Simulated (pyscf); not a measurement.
H₃Si–Si(SiH₃)(SiH₃)–Cl (SMILES [SiH3][Si]([SiH3])([SiH3])Cl) + CH₃• (SMILES [CH3]) -> •H₂Si–Si(SiH₃)(SiH₃)–Cl (SMILES [SiH2][Si]([SiH3])([SiH3])Cl) + CH₄ (SMILES C), a hydrogen abstraction (doublet surface; H–Si broken, C–H formed). Optimised with ωB97X-D3(BJ)/def2-SVP in PySCF. Energies in kcal/mol from the separated reactants.

Small-basis levels: PySCF, no dispersion term, spherical d functions. AM1 to PM7: differences of heats of formation from MOPAC, which are fitted to 298 K values and so differ in kind from electronic energies by zero-point and thermal terms. GFN2-xTB: tblite. Open shells are spin-unrestricted. 

```csv
level,barrier,reaction energy
HF/6-31G*,18.2,-13.8
SVWN5/6-31G*,-8.9,-28.7
PBE/6-31G*,-0.1,-24.6
B3LYP/STO-3G,2.5,-15.9
B3LYP/LANL2DZ,4.6,-21.2
B3LYP/6-31G*,5.3,-21.7
B3LYP/6-311+G**,6.2,-19.9
GFN2-xTB,-2.6,-28.0
AM1,5.8,-20.6
PM3,…,-14.7
PM6,5.6,-9.3
PM7,…,-26.1
ωB97M-D3(BJ)/def2-TZVP,…,-19.3
```

### Question
Complete the blanks.

### Answer

- PM3, barrier: -3.0
- PM7, barrier: 7.5
- ωB97M-D3(BJ)/def2-TZVP, barrier: 6.1

Against the last row the barrier runs from -14.9 (SVWN5/6-31G*) to +12.2 kcal/mol (HF/6-31G*). At SVWN5/6-31G*, PBE/6-31G* (barely), GFN2-xTB and PM3 this geometry lies under the reactants, so the entry may be no barrier of that level: it is a single point on another level's saddle. ωB97M-D3(BJ)/def2-TZVP has limits of its own. •H₂Si–Si(SiH₃)(SiH₃)–Cl lies 6.3 kcal/mol over its isomer H₃Si–Si•(SiH₃)–SiH₂–Cl (electronic energy, ωB97M-D3(BJ)/def2-TZVP). This is the saddle that the search found; another between the same sides may lie lower. The angle at the transferred H is 164°.
